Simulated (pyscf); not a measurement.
# Substitution at Si: `[OH][Si]([OH])([OH])[Cl]` + `[NH]` [triplet] -> `[NH][Si]([OH])([OH])[OH]` [doublet] + `[Cl]` [doublet]

Gas phase, triplet surface, charge 0. Bonds broken: Si1–Cl2. Bonds formed: Si1–N9. Structures and frequencies: ωB97X-D3(BJ)/def2-SVP in PySCF.

Transition state (Å):

```xyz
10

Si    -0.6296    -0.2236     0.6372
Cl    -0.1575    -0.4956    -1.6122
O     -1.2572     0.7056     1.8541
O     -1.9304    -1.2281     0.4742
O      0.8085    -0.8266     1.1802
H     -0.6589     1.3747     2.1997
H     -1.9465    -1.7227    -0.3506
H      1.3006    -1.3442     0.5342
N      0.0887     1.5287    -0.1777
H      0.3596     1.9229    -1.0951
```

One imaginary mode, 174i cm⁻¹; descent along it reached the two sides named, in the forms told below.

```tsv
bond	change	reactant side (Å)	saddle	product side
Si1–Cl2	breaks	2.083	2.314	3.1
Si1–N9	forms	3.5	2.062	1.781
```

Electronic energies relative to the separated reactants (eV):

```
level                   barrier  reaction energy  reverse barrier
----------------------  -------  ---------------  ---------------
ωB97X-D3(BJ)/def2-TZVP     0.78            +0.96            -0.18
PBE/def2-TZVP              0.40            +0.85            -0.46
r²SCAN/def2-TZVP           0.54            +0.94            -0.40
B3LYP-D3(BJ)/def2-TZVP     0.67            +0.82            -0.16
PBE0-D3(BJ)/def2-TZVP      0.64            +0.95            -0.30
M06-2X/def2-TZVP           0.76            +0.93            -0.17
ωB97M-D3(BJ)/def2-TZVP     0.79            +0.94            -0.15
HF/def2-TZVP               1.65            +1.10             0.55
```

With ωB97M-D3(BJ)/def2-TZVP energies and thermal terms (ideal gas, 1 atm, RRHO with modes under 100 cm⁻¹ raised to 100, one conformer, R ln 2 for chiral ones without a mode under 150 cm⁻¹), in eV:

```json
[
 {"T (K)": "298", "ΔH‡": "0.87", "ΔG‡": "1.33", "ΔH": "+1.02", "ΔG": "+1.06"},
 {"T (K)": "600", "ΔH‡": "0.86", "ΔG‡": "1.81", "ΔH": "+1.03", "ΔG": "+1.10"},
 {"T (K)": "900", "ΔH‡": "0.86", "ΔG‡": "2.29", "ΔH": "+1.05", "ΔG": "+1.13"},
 {"T (K)": "1200", "ΔH‡": "0.87", "ΔG‡": "2.77", "ΔH": "+1.07", "ΔG": "+1.16"}
]
```

On the reactant side the descent ends in a complex, 0.21 eV under the separated species and 0.99 eV under the saddle at ωB97X-D3(BJ)/def2-TZVP. On the product side the descent ends in what is likely a three-electron adduct, which functionals tend to overbind, 0.76 eV under the separated species and 0.58 eV under the saddle at ωB97X-D3(BJ)/def2-TZVP. At ωB97X-D3(BJ)/def2-TZVP, PBE, r²SCAN, B3LYP-D3(BJ), PBE0-D3(BJ), M06-2X, ωB97M-D3(BJ) the saddle lies under the separated products, which points to a path from their complex (located at ωB97X-D3(BJ) alone), and parting the products costs more than the saddle. This saddle turned up in a search for another step; its sides and bond changes are read from the two ends of the descent. •HN–Si(OH)(OH)–OH + Cl• also meet on a surface of lower spin, which isn't treated here. One saddle was located; it need not be the lowest between these sides. The angle at the attacked Si is 69° (front-side attack). Left out: orbital degeneracy and the spin-orbit lowering of Cl.
